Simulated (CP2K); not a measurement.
**SiH2F (SMILES F[SiH2]): PM3**

What is the vertical doublet–quartet gap of SiH2F at PM3? 

The results are computed with CP2K 2026.2.

3 further runs of the same task are left out: 1 that didn't finish, 2 set aside as unsound or not needed.

## Step 1: The structure to begin with

SiH2F: 4 atoms, total charge 0, spin state doublet. As SMILES, `F[SiH2]`. The shape is that of a GFN2-xTB optimisation.

Bond lengths: F1–Si2 1.621 Å, Si2–H3 1.448 Å, Si2–H4 1.448 Å. Angles: F1–Si2–H3 104.7°, F1–Si2–H4 104.7°, H3–Si2–H4 120.2°.

## Step 2: The energy at PM3

molecule.xyz

```xyz
4

F      1.205590     0.647540    -0.425510
Si    -0.122150    -0.264920    -0.246870
H     -1.219930     0.678520    -0.261640
H      0.136490    -1.061140     0.934020
```

job.inp

```
&GLOBAL
 PROJECT_NAME job
 RUN_TYPE ENERGY
 PRINT_LEVEL MEDIUM
&END

&FORCE_EVAL
 METHOD QUICKSTEP
 &DFT
  MULTIPLICITY 2
  UKS T
  &QS
   METHOD PM3
   EPS_DEFAULT 1.0E-10
   &SE
    &COULOMB
     CUTOFF [angstrom] 50
     RC_RANGE [angstrom] 0
    &END
    &EXCHANGE
     CUTOFF [angstrom] 50
     RC_RANGE [angstrom] 0
    &END
   &END
  &END
  &POISSON
   PERIODIC NONE
   POISSON_SOLVER ANALYTIC
  &END
  &SCF
   SCF_GUESS ATOMIC
   EPS_SCF 1.0E-07
   MAX_SCF 150
   &DIAGONALIZATION
    ALGORITHM STANDARD
   &END
   &MIXING
    METHOD DIRECT_P_MIXING
    ALPHA 0.4
   &END
  &END
  &PRINT
   &MOMENTS
    PERIODIC F
    REFERENCE COM
    MAX_MOMENT 1
   &END
   &MO ON
    ENERGIES T
    OCCUPATION_NUMBERS T
    NDIGITS 6
    &EACH
     QS_SCF 0
    &END
    ADD_LAST NUMERIC
   &END
   &HIRSHFELD OFF
   &END
  &END
 &END
 &SUBSYS
  &CELL
   ABC 10.4 9.7 9.4
   PERIODIC NONE
  &END
  &TOPOLOGY
   COORD_FILE_NAME molecule.xyz
   COORD_FILE_FORMAT XYZ
   &CENTER_COORDINATES
   &END
  &END
 &END
&END
```

Launch:

```
OMP_NUM_THREADS=1 cp2k.psmp job.inp > job.out
```

Standard output:

```text
CP2K| version string:                                       CP2K version 2026.2
[...]
 GLOBAL| Method name                                                        CP2K
[...]
 GLOBAL| Run type                                                         ENERGY
[...]
                             - Atoms:                                          4
[...]
                             - Spherical basis functions:                     10
[...]
 Number of electrons:                                                          7
[...]
     1 P_Mix/Diag. 0.40E+00    0.0     0.41394174       -18.3360813287 -1.83E+01
[...]
    22 DIIS/Diag.  0.72E-07    0.0     0.00000007       -19.9788742732 -1.39E-13
  *** SCF run converged in    22 steps ***
  Core-core repulsion energy [eV]:                            288.34824479243724
  Core Hamiltonian energy [eV]:                              -917.35568967065149
  Two-electron integral energy [eV]:                          170.70925601852790
  Electronic energy [eV]:                                    -832.00106166138755
  Total energy [eV]:                                         -543.65281686895025
  Atomic reference energy [eV]:                               541.49012051043519
  Heat of formation [kcal/mol]:                               -49.87296677283581
[...]
 SE_DIPOLE| Moment [Debye]          0.92860131       0.55373890      -0.24777395
 SE_DIPOLE| Derivative [a.u.]       0.00000000       0.00000000       0.00000000
 ENERGY| Total FORCE_EVAL ( QS ) energy [hartree]            -19.978874273164276
[...]
```

Run time: 0.3 s. Hardware: 1 thread of Arm Neoverse V1, shared host.

## Step 3: The quartet, same level

molecule.xyz is that of step 2.

job.inp

```
&GLOBAL
  PROJECT job
  RUN_TYPE ENERGY
  PRINT_LEVEL MEDIUM
&END GLOBAL
&FORCE_EVAL
  METHOD Quickstep
  &DFT
    CHARGE 0
    MULTIPLICITY 4
    UKS T
    &QS
      METHOD PM3
      EPS_DEFAULT 1.0E-10
      &SE
        &COULOMB
          CUTOFF [angstrom] 50
          RC_RANGE [angstrom] 0
        &END COULOMB
        &EXCHANGE
          CUTOFF [angstrom] 50
          RC_RANGE [angstrom] 0
        &END EXCHANGE
      &END SE
    &END QS
    &POISSON
      PERIODIC NONE
      POISSON_SOLVER ANALYTIC
    &END POISSON
    ! self-consistent field
    &SCF
      SCF_GUESS ATOMIC
      EPS_SCF 1.0E-07
      MAX_SCF 150
      ADDED_MOS 2
      &DIAGONALIZATION
        ALGORITHM STANDARD
      &END DIAGONALIZATION
      &MIXING
        METHOD DIRECT_P_MIXING
        ALPHA 0.4
      &END MIXING
    &END SCF
    ! extra output
    &PRINT
      &MOMENTS
        PERIODIC F
        REFERENCE COM
        MAX_MOMENT 1
      &END MOMENTS
      &MO ON
        ENERGIES T
        OCCUPATION_NUMBERS T
        NDIGITS 6
        &EACH
          QS_SCF 0
        &END EACH
        ADD_LAST NUMERIC
      &END MO
      &HIRSHFELD OFF
      &END HIRSHFELD
    &END PRINT
  &END DFT
  ! structure
  &SUBSYS
    &CELL
      ABC [angstrom] 10.4 9.7 9.4
      PERIODIC NONE
    &END CELL
    &TOPOLOGY
      COORD_FILE_NAME molecule.xyz
      COORD_FILE_FORMAT XYZ
      &CENTER_COORDINATES
      &END CENTER_COORDINATES
    &END TOPOLOGY
  &END SUBSYS
&END FORCE_EVAL
```

Launch:

```
OMP_NUM_THREADS=1 cp2k.psmp -i job.inp -o job.out
```

Standard output:

```text
CP2K| version string:                                       CP2K version 2026.2
[...]
 GLOBAL| Method name                                                        CP2K
[...]
 GLOBAL| Run type                                                         ENERGY
[...]
                             - Atoms:                                          4
[...]
                             - Spherical basis functions:                     10
[...]
 Number of electrons:                                                          8
[...]
     1 P_Mix/Diag. 0.40E+00    0.0     0.48766141       -18.3360813287 -1.83E+01
[...]
    57 DIIS/Diag.  0.35E-08    0.0     0.00000002       -19.7955669893  4.73E-10
  *** SCF run converged in    57 steps ***
  Core-core repulsion energy [eV]:                            288.34824479243724
  Core Hamiltonian energy [eV]:                              -912.89311629070426
  Two-electron integral energy [eV]:                          171.76019898734691
  Electronic energy [eV]:                                    -827.01301679703079
  Total energy [eV]:                                         -538.66477200459360
  Atomic reference energy [eV]:                               541.49012051043519
  Heat of formation [kcal/mol]:                                65.15408952289265
[...]
 SE_DIPOLE| Moment [Debye]         -0.06812721       0.58203169       0.92418702
 SE_DIPOLE| Derivative [a.u.]       0.00000000       0.00000000       0.00000000
 ENERGY| Total FORCE_EVAL ( QS ) energy [hartree]            -19.795566989321198
[...]
```

Run time: 0.36 s. Hardware: 1 thread of Arm Neoverse V1, shared host.

## Step 4: What came out

At PM3:

```
                                        quantity           value
                           doublet: total energy    -19.97887 Eh
                          doublet: dipole moment          1.11 D
     doublet: HOMO energy (highest over α and β)        -8.18 eV
                      doublet: heat of formation  -49.9 kcal/mol
                           quartet: total energy    -19.79557 Eh
                          quartet: dipole moment          1.09 D
     quartet: HOMO energy (highest over α and β)        -6.02 eV
      quartet: LUMO energy (lowest over α and β)        -4.29 eV
                      quartet: heat of formation   65.2 kcal/mol
vertical energy of the quartet above the doublet        4.988 eV
```

In words: At this shape the quartet lies 4.99 eV (481 kJ/mol) above the doublet.
